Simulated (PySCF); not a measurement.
# Dipole moment and polarisability of `CSCC1CC1`

Compound: C5H10S.
Atom-mapped SMILES: `[CH3:1][S:2][CH2:3][CH:4]1[CH2:5][CH2:6]1` (hydrogens: H7, H8, H9 on C1; H10, H11 on C3; H12 on C4; H13, H14 on C5; H15, H16 on C6)

Geometry (GFN2-xTB, Å), atoms numbered from 1 in this order:
```
atom  x, y, z in Å
C1     2.3537    0.4260    0.1998
S2     1.8547   -1.3184    0.2127
C3     0.1227   -1.1517   -0.3437
C4    -0.7472   -0.4516    0.6629
C5    -2.1183   -0.0013    0.2517
C6    -1.0472    1.0101    0.5234
H7     3.3984    0.4528    0.4900
H8     1.7524    0.9823    0.9119
H9     2.2360    0.8279   -0.8028
H10    0.1261   -0.6301   -1.3019
H11   -0.2102   -2.1791   -0.4977
H12   -0.6368   -0.8421    1.6675
H13   -2.4143   -0.1628   -0.7740
H14   -2.9267   -0.1041    0.9589
H15   -0.6309    1.5406   -0.3204
H16   -1.1201    1.6105    1.4178
```

Level: PBE0/def2-SVPD (PySCF), static field, nuclei fixed, core orbitals frozen in the response. The polarisability tensor in these axes (au):

```
x   92.97 -1.66  0.84
y   -1.66 78.67  1.56
z    0.84  1.56 67.07
```

**Question.** Diagonalise the tensor; give its mean and Δα, where Δα² is half the sum of the squared differences of the eigenvalues.

**Answer.** Principal values 66.83, 78.72 and 93.17 au; mean 79.57 au = 11.79 Å³ = 13.12 × 10⁻⁴⁰ C²·m²/J; Δα = 22.85 au (29 % of the mean).

**Question.** What is the dipole moment, and where does it point?

**Answer.** (-1.11, 1.43, -0.26) D, 1.83 D in size, pointing from the negative to the positive side. Measured along this direction, the outermost atoms are S2 at the negative end and H16 and H15 at the positive end.

**Question.** In a dilute gas of rigid molecules at 400 K, how does the orientational term μ²/3kT compare with the electronic polarisability?

**Answer.** In Gaussian units μ²/3kT = 20.20 Å³ against 11.79 Å³, a ratio of 1.71; the Debye molar polarisation (4π/3)N_A(α + μ²/3kT) is 80.7 cm³/mol, leaving out the vibrational part.

**Question.** What depolarisation ratio follows for Rayleigh scattering of linearly polarised light, taking the static tensor?

**Answer.** ρ = 3Δα²/(45ᾱ² + 4Δα²) = 1567.0/(284928 + 2089.4) = 0.00546.

**Question.** Directions of the eigenvectors, and the extent of the frame along each?

**Answer.** Largest value along (0.99, -0.11, 0.03), where the nuclei span 6.21 Å; middle along (0.11, 0.98, 0.14), 3.90 Å; least along (-0.04, -0.14, 0.99), 3.00 Å. The response follows the extents in order.

**Question.** Form Σ f/ω² (atomic units) for the 6 lowest TDDFT singlets, given as eV and f, and set it beside the mean polarisability, which is this sum over all singlets: 5.39, 0.0005; 5.97, 0.0249; 6.22, 0.0229; 6.42, 0.0276; 6.81, 0.0024; 6.98, 0.0080.

**Answer.** They add up to 1.62 au, 2.0 % of the 79.57 au; the largest single term is 0.52 au, from the state at 5.97 eV. Terms in order: 0.01, 0.52, 0.44, 0.50, 0.04, 0.12 au. Higher excitations give the rest. The strengths listed sum to 0.086.

Geometry: GFN2-xTB, one conformer, isolated molecule.

Cost: the TDDFT PBE0/def2-SVPD run behind this (16 atoms in its input) took 38 s on one thread of Intel Xeon at 2.7 GHz, with a peak memory of 0.85 GiB. The host was shared, so the time is rough.
